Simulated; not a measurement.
## Redistribution: C3H8 + C3H6F2O → C2H5F + C4H9FO

Gas-phase species: C3H8 (propane) `CCC`, singlet; C3H6F2O `FCCOCF`, singlet; C2H5F `CCF`, singlet; C4H9FO `CCCOCF`, singlet. The partners trade CH3 for F; both sit on C, so the bond types are kept.

Shapes, held fixed at every level: PBE0-D4/def2-TZVP. Flexible molecules stand in one conformer, not always the lowest. Programs: an electronic-structure code. The zero-point and thermal change to 298 K, harmonic and unscaled (PBE0-D4/def2-TZVP), is +0.5 kJ/mol.

Question: Estimate ΔH(298 K) of this reaction.

Answer: The highest level, CCSD(T)/CBS estimate, gives ΔH(298 K) = -8.4 kJ/mol; the levels span -8.4 to -6.7. The column of differences is taken from that level and isn't an error. No measured value is set beside it here. The CBS estimate extrapolates MP2 from def2-TZVPP and def2-QZVPP and adds CCSD(T) − MP2 in the triple-zeta set, cores frozen.

| level | kind | ΔH(298 K) (kJ/mol) | less CCSD(T)/CBS estimate |
| --- | --- | --- | --- |
| HF/def2-TZVPP | Hartree–Fock | -7.4 | +1.0 |
| SPW92/def2-TZVPP | LDA | -6.9 | +1.5 |
| wB97M-V/def2-TZVPP | range-separated hybrid | -7.4 | +1.0 |
| MP2/def2-SVP | perturbation theory | -7.0 | +1.4 |
| CCSD/def2-SVP | coupled cluster or CI | -6.7 | +1.7 |
| CCSD(T)/def2-TZVPP | coupled cluster or CI | -7.6 | +0.8 |
| CCSD(T)/CBS estimate | coupled cluster or CI | -8.4 | 0.0 |

Run times: 24 timed runs behind this (inputs of 8 to 15 atoms) needed 0.8 s to 23 min of wall time each (median 12 s), on 2 to 4 threads of Arm Neoverse V2 or Intel Xeon Platinum 8488C (where recorded). Some hosts were shared with other jobs. The program was a development build.
